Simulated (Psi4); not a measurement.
# CHNS (isothiocyanic acid) at HSE06/def2-TZVP, part 2 of 2

Psi4 1.11. Earlier steps stand in the parts before.

## Step 3: The distorted shape: energy and gradient at HSE06/def2-TZVP

Input file run.py:

```python
import numpy as np
from ase.calculators.psi4 import Psi4
from ase import Atoms

atoms = Atoms(['N', 'C', 'S', 'H'], positions=[
    [-0.104708, 0.608537, -0.445947],
    [0.451612, -0.232303, 0.200003],
    [1.308242, -1.263303, 1.004653],
    [-1.219070, 0.808720, -0.670740],
])
calc = Psi4(atoms=atoms, method='hse06', basis='def2-TZVP', memory='2200MB', num_threads=1, charge=0, multiplicity=1, label='chns', reference='rks')
calc.psi4.set_options({'puream': True, 'e_convergence': 1e-09, 'd_convergence': 1e-08, 'scf_type': 'pk', 'dft_radial_points': 99, 'dft_spherical_points': 590})
atoms.calc = calc

forces = atoms.get_forces()
print(f'energy: {atoms.get_potential_energy():.6f} eV')
print('forces / eV A^-1')
print(np.round(forces, 5))
```

The run is started by

```bash
python run.py
```

chns.dat:

```text
gradient() will perform analytic gradient computation.

   => Loading Basis Set <=

    Name: DEF2-TZVP
    Role: ORBITAL
    Keyword: BASIS

         ---------------------------------------------------------
                                   SCF
                              RKS Reference
                        1 Threads,   2098 MiB Core
         ---------------------------------------------------------

  ==> Geometry <==

    Molecular point group: c1
    Full point group: C1

    Geometry (in Angstrom), charge = 0, multiplicity = 1:

       Center              X                  Y                   Z               Mass
    ------------   -----------------  -----------------  -----------------  -----------------
         N           -0.860039700710     1.182289261106    -0.913883011321    14.003074004430
         C           -0.303719700710     0.341449261106    -0.267933011321    12.000000000000
         S            0.552910299290    -0.689550738894     0.536716988679    31.972071174400
         H           -1.974401700710     1.382472261106    -1.138676011321     1.007825032230

  Running in c1 symmetry.

  Rotational constants: A =     28.47088  B =      0.19659  C =      0.19524 [cm^-1]
  Rotational constants: A = 853535.57978  B =   5893.65393  C =   5853.23739 [MHz]
  Nuclear repulsion =   79.537326702886858

  Charge       = 0
  Multiplicity = 1
  Electrons    = 30
  Nalpha       = 15
  Nbeta        = 15

  ==> Algorithm <==

  SCF Algorithm Type is PK.
  DIIS enabled.
  MOM disabled.
  Fractional occupation disabled.
  Guess Type is SAD.
  Energy threshold   = 1.00e-09
  Density threshold  = 1.00e-08
  Integral threshold = 1.00e-12

  ==> Primary Basis <==

  Basis Set: DEF2-TZVP
    Blend: DEF2-TZVP
    Number of shells: 39
    Number of basis functions: 105
    Number of Cartesian functions: 120
    Spherical Harmonics?: true
    Max angular momentum: 3

  ==> DFT Potential <==

   => LibXC <=

    Version 7.1.2

   => Composite Functional: HSE06 <=

    HSE06 Hyb-GGA Exchange-Correlation Functional

    Deriv               =              1
    GGA                 =           TRUE
    Meta                =          FALSE

    Exchange Hybrid     =           TRUE
    MP2 Hybrid          =          FALSE

   => Exchange Functionals <=

    1.0000   short-range part of the PBE (default w=0 gives PBEh) [omega = 0.1100]
    -0.2500   short-range part of the PBE (default w=0 gives PBEh) [omega = 0.1100]

   => Exact (HF) Exchange <=

    -0.2500            HF,LR [omega = 0.1100]
    0.2500               HF

   => Correlation Functionals <=

    1.0000   Perdew, Burke & Ernzerhof

   => LibXC Density Thresholds  <==

    XC_HYB_GGA_XC_HSE06:  1.00E-15

   => Molecular Quadrature <=

    Radial Scheme          =       TREUTLER
    Pruning Scheme         =           NONE
    Nuclear Scheme         =       TREUTLER

    Blocking Scheme        =         OCTREE
    BS radius alpha        =              1
    Pruning alpha          =              1
    Radial Points          =             99
    Spherical Points       =            590
    Total Points           =         221694
    Total Blocks           =           1680
    Max Points             =            256
    Max Functions          =            103
    Weights Tolerance      =       1.00E-15

  ==> Integral Setup <==

  Using in-core PK algorithm.
   Calculation information:
      Number of atoms:                   4
      Number of AO shells:              39
      Number of primitives:             73
      Number of atomic orbitals:       120
      Number of basis functions:       105

      Integral cutoff                 1.00e-12
      Number of threads:                 1

  Performing in-core PK
  Using 46462185 doubles for integral storage.
  We computed 280039 shell quartets total.
  Whereas there are 304590 unique shell quartets.

  Computing range-separated integrals for PK
  We computed 280039 wK shell quartets total.
  Whereas there are 304590 wK unique shell quartets.

  ==> DiskJK: Disk-Based J/K Matrices <==

    J tasked:                  Yes
    K tasked:                  Yes
    wK tasked:                 Yes
    Omega:               1.100E-01
    Memory [MiB]:             1005
    Schwarz Cutoff:          1E-12

  Cached 100.0% of DFT collocation blocks in 0.555 [GiB].

  Minimum eigenvalue in the overlap matrix is 4.5967045689E-04.
  Reciprocal condition number of the overlap matrix is 8.0381879285E-05.
    Using symmetric orthogonalization.

  ==> Pre-Iterations <==

  SCF Guess: Superposition of Atomic Densities via on-the-fly atomic UHF (no occupation information).

   -------------------------
    Irrep   Nso     Nmo
   -------------------------
     A        105     105
   -------------------------
    Total     105     105
   -------------------------

  ==> Iterations <==

                        Total Energy        Delta E     RMS |[F,P]|

   @RKS iter SAD:  -491.07512614578411   -4.91075e+02   0.00000e+00
   @RKS iter   1:  -491.15195768370432   -7.68315e-02   7.89953e-03 ADIIS/DIIS
   @RKS iter   2:  -490.28367446675537    8.68283e-01   1.33518e-02 ADIIS/DIIS
   @RKS iter   3:  -491.39451605073327   -1.11084e+00   3.04495e-03 ADIIS/DIIS
   @RKS iter   4:  -491.43673765114937   -4.22216e-02   1.60967e-03 ADIIS/DIIS
   @RKS iter   5:  -491.44826164398052   -1.15240e-02   6.53203e-04 ADIIS/DIIS
   @RKS iter   6:  -491.45076455895560   -2.50291e-03   7.12122e-05 DIIS
   @RKS iter   7:  -491.45078806899471   -2.35100e-05   2.31559e-05 DIIS
   @RKS iter   8:  -491.45079124698231   -3.17799e-06   5.30640e-06 DIIS
   @RKS iter   9:  -491.45079143905002   -1.92068e-07   8.72768e-07 DIIS
   @RKS iter  10:  -491.45079144361796   -4.56794e-09   1.87398e-07 DIIS
   @RKS iter  11:  -491.45079144387330   -2.55341e-10   2.76503e-08 DIIS
   @RKS iter  12:  -491.45079144388234   -9.03810e-12   5.73868e-09 DIIS
  Energy and wave function converged.

  ==> Post-Iterations <==

   Electrons on quadrature grid:
      Ntotal   =   29.9999999695 ; deviation = -3.051e-08

    Orbital Energies [Eh]
    ---------------------

    Doubly Occupied:

       1A    -89.021187     2A    -14.412506     3A    -10.323729
       4A     -7.993697     5A     -5.928647     6A     -5.924098
       7A     -5.922451     8A     -0.962477     9A     -0.792466
      10A     -0.582549    11A     -0.451046    12A     -0.410201
      13A     -0.409610    14A     -0.275369    15A     -0.260732

    Virtual:

      16A     -0.067380    17A     -0.011561    18A      0.013742
      19A      0.079112    20A      0.107214    21A      0.166299
      22A      0.215208    23A      0.217807    24A      0.272310
      25A      0.297396    26A      0.302568    27A      0.329749
      28A      0.330402    29A      0.357517    30A      0.368023
      31A      0.417149    32A      0.454460    33A      0.484286
      34A      0.543414    35A      0.552950    36A      0.636737
      37A      0.648385    38A      0.703561    39A      0.775858
      40A      0.902028    41A      1.045309    42A      1.053426
      43A      1.076531    44A      1.157724    45A      1.209834
      46A      1.295834    47A      1.399163    48A      1.408701
      49A      1.417017    50A      1.461670    51A      1.463261
      52A      1.465407    53A      1.487554    54A      1.573679
      55A      1.616380    56A      1.619713    57A      1.647967
      58A      1.647980    59A      1.685973    60A      1.737339
      61A      1.807156    62A      1.812032    63A      1.888080
      64A      1.903984    65A      2.061003    66A      2.131298
      67A      2.140395    68A      2.243706    69A      2.377253
      70A      2.480793    71A      2.622690    72A      2.628031
      73A      2.663240    74A      2.672237    75A      2.720297
      76A      2.806592    77A      2.902908    78A      2.927998
      79A      2.931723    80A      2.985986    81A      3.004315
      82A      3.222039    83A      3.366921    84A      3.542213
      85A      3.550354    86A      3.675293    87A      3.965020
      88A      4.048960    89A      4.341128    90A      4.515512
      91A      4.532124    92A      4.580893    93A      4.929074
      94A      4.971892    95A      5.036133    96A      5.436172
      97A      5.442874    98A      5.563778    99A      5.758023
     100A      8.910636   101A      8.911574   102A      9.446705
     103A     20.678436   104A     22.690896   105A     32.134129

    Final Occupation by Irrep:
              A
    DOCC [    15 ]
    NA   [    15 ]
    NB   [    15 ]

  @RKS Final Energy:  -491.45079144388234

   => Energetics <=

    Nuclear Repulsion Energy =             79.5373267028868582
    One-Electron Energy =                -833.6861751645749337
    Two-Electron Energy =                 291.9761546400721386
    DFT Exchange-Correlation Energy =     -29.2780976222663760
    Empirical Dispersion Energy =           0.0000000000000000
    VV10 Nonlocal Energy =                  0.0000000000000000
    Total Energy =                       -491.4507914438823377

Computation Completed

Properties will be evaluated at   0.000000,   0.000000,   0.000000 [a0]

Properties computed using the SCF density matrix

 Multipole Moments:

 ------------------------------------------------------------------------------------
     Multipole            Electronic (a.u.)      Nuclear  (a.u.)        Total (a.u.)
 ------------------------------------------------------------------------------------

 L = 1.  Multiply by 2.5417464519 to convert [e a0] to [Debye]
 Dipole X            :          1.0004747           -1.8338526           -0.8333780
 Dipole Y            :         -1.0516871            1.2743951            0.2227080
 Dipole Z            :          0.8299568           -1.0506562           -0.2206994
 Magnitude           :                                                    0.8904077

 ------------------------------------------------------------------------------------

	total time  =         23 seconds =       0.38 minutes

         ------------------------------------------------------------
                                   SCF GRAD
         ------------------------------------------------------------

  ==> Geometry <==

    Molecular point group: c1
    Full point group: C1

    Geometry (in Angstrom), charge = 0, multiplicity = 1:

       Center              X                  Y                   Z               Mass
    ------------   -----------------  -----------------  -----------------  -----------------
         N           -0.860039700710     1.182289261106    -0.913883011321    14.003074004430
         C           -0.303719700710     0.341449261106    -0.267933011321    12.000000000000
         S            0.552910299290    -0.689550738894     0.536716988679    31.972071174400
         H           -1.974401700710     1.382472261106    -1.138676011321     1.007825032230

  Nuclear repulsion =   79.537326702886858

  ==> Basis Set <==

  Basis Set: DEF2-TZVP
    Blend: DEF2-TZVP
    Number of shells: 39
    Number of basis functions: 105
    Number of Cartesian functions: 120
    Spherical Harmonics?: true
    Max angular momentum: 3

  ==> DirectJKGrad: Integral-Direct SCF Gradients <==

    Gradient:                    1
    J tasked:                  Yes
    K tasked:                  Yes
    wK tasked:                 Yes
    Omega:               1.100E-01
    Integrals threads:           1
    Schwarz Cutoff:          1E-12

  ==> DFT Potential <==

   => LibXC <=

    Version 7.1.2

   => Composite Functional: HSE06 <=

    HSE06 Hyb-GGA Exchange-Correlation Functional

    Deriv               =              1
    GGA                 =           TRUE
    Meta                =          FALSE

    Exchange Hybrid     =           TRUE
    MP2 Hybrid          =          FALSE

   => Exchange Functionals <=

    1.0000   short-range part of the PBE (default w=0 gives PBEh) [omega = 0.1100]
    -0.2500   short-range part of the PBE (default w=0 gives PBEh) [omega = 0.1100]

   => Exact (HF) Exchange <=

    -0.2500            HF,LR [omega = 0.1100]
    0.2500               HF

   => Correlation Functionals <=

    1.0000   Perdew, Burke & Ernzerhof

   => LibXC Density Thresholds  <==

    XC_HYB_GGA_XC_HSE06:  1.00E-15

   => Molecular Quadrature <=

    Radial Scheme          =       TREUTLER
    Pruning Scheme         =           NONE
    Nuclear Scheme         =       TREUTLER

    Blocking Scheme        =         OCTREE
    BS radius alpha        =              1
    Pruning alpha          =              1
    Radial Points          =             99
    Spherical Points       =            590
    Total Points           =         221694
    Total Blocks           =           1680
    Max Points             =            256
    Max Functions          =            103
    Weights Tolerance      =       1.00E-15

  -Total Gradient:
     Atom            X                  Y                   Z
    ------   -----------------  -----------------  -----------------
       1        0.080229315770    -0.020364966443     0.020472151141
       2        0.004709645363     0.001179856484    -0.000509103455
       3       -0.001355755280     0.001016965850    -0.000830751487
       4       -0.083588189476     0.018169886878    -0.019133912007

	total time  =         13 seconds =       0.22 minutes
```

Standard output:

```text
energy: -13373.057198 eV
forces / eV A^-1
[[-4.12556  1.04721 -1.05272]
 [-0.24218 -0.06067  0.02618]
 [ 0.06972 -0.05229  0.04272]
 [ 4.29828 -0.93433  0.98391]]
```

Wall time 38 s (1 thread of Intel Xeon Platinum 8375C at 2.90GHz (Ice Lake), shared host); peak memory 1.2 GiB.

## Step 4: Outcome

What follows sums up all 2 parts.

At HSE06/def2-TZVP:

| quantity | value |
| --- | --- |
| first shape: total energy | -491.46538 Eh |
| first shape: dipole moment | 2.00 D |
| first shape: HOMO energy | -7.17 eV |
| first shape: LUMO energy | -1.47 eV |
| first shape: HOMO–LUMO gap | 5.70 eV |
| distorted shape: total energy | -491.45079 Eh |
| distorted shape: dipole moment | 2.26 D |
| distorted shape: HOMO energy | -7.09 eV |
| distorted shape: LUMO energy | -1.83 eV |
| distorted shape: HOMO–LUMO gap | 5.26 eV |
| distorted shape: largest force on an atom | 4.507 eV/Å |
| energy change with the N1–H4 bond stretched from 1.004 to 1.154 Å | 0.397 eV |

With the N1–H4 bond stretched from 1.004 to 1.154 Å the energy rises by 0.40 eV (9.2 kcal/mol). The first shape isn't relaxed at this level, so the change isn't measured from a minimum.
